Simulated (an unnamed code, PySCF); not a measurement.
**Data sheet of CHF2 (SMILES F[CH]F, multiplicity 2)**

**Molecular properties.** Dipole moment: 1.42 D (M06-2X/def2-TZVPD, PySCF) [1]. Dipole moment: 1.21 D (PBE/def2-TZVPD, PySCF) [1]. Dipole moment: 1.33 D (r2SCAN/def2-TZVPD, PySCF) [2]. Dipole moment: 1.40 D (ωB97X/def2-TZVPD, PySCF) [2]. Mean static polarisability: 16.5 bohr³ (M06-2X/def2-TZVPD, PySCF) [1]. Mean static polarisability: 18.2 bohr³ (PBE/def2-TZVPD, PySCF) [1]. Mean static polarisability: 17.2 bohr³ (r2SCAN/def2-TZVPD, PySCF) [2]. Mean static polarisability: 17.0 bohr³ (ωB97X/def2-TZVPD, PySCF) [2]. Atomisation energy: 329.3 kcal/mol (CCSD(T)/CBS(cc-pVQZ,cc-pV5Z) + [CCSDT(Q) - CCSD(T)]/cc-pVDZ + core + X2C, the unnamed code) [3].

[1] gas phase, geometry PBE0-D3(BJ)/def2-TZVP. [2] gas phase, geometry B3LYP-D3(BJ)/def2-TZVP. [3] electronic, to ground-state atoms. No spin-orbit coupling.

Levels differ between rows, so values are not all on one footing.
